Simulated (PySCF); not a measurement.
Input file for PySCF: R-B3LYP/6-31G* on SiH4 (SMILES [SiH4]) with ghost functions.

```python
from pyscf import gto, scf, dft, mp
from pyscf.data.elements import chemcore

mol = gto.M(
    atom='''
    Si    0.16230435    0.04041109    3.90100407
    H     1.56629797   -0.40116955    3.74879635
    H    -0.71063668   -0.79061875    3.04118753
    H     0.04049443    1.45872475    3.49779675
    H    -0.25490484   -0.11130408    5.31357491
    ghost-Si   -0.16226998   -0.03845247   -0.10104313
    ghost-H    0.14622033    0.30485889   -1.50794244
    ghost-H   -0.48199000   -1.47965413   -0.00114178
    ghost-H   -1.31833862    0.76031858    0.36213345
    ghost-H    1.01365750    0.26415527    0.74582010
    ''',
    basis='6-31g*',
    cart=True,
    charge=0, spin=0, verbose=3, max_memory=1800)
mf = dft.RKS(mol, xc='b3lyp')
mf.conv_tol = 1e-8
mf.max_cycle = 100
mf.kernel()
if not mf.converged:
    mf = mf.newton().run(mf.mo_coeff, mf.mo_occ)
```

Program output:

```
converged SCF energy = -291.883873167282
```

The run converged.

Cost: very roughly 7 core-seconds.
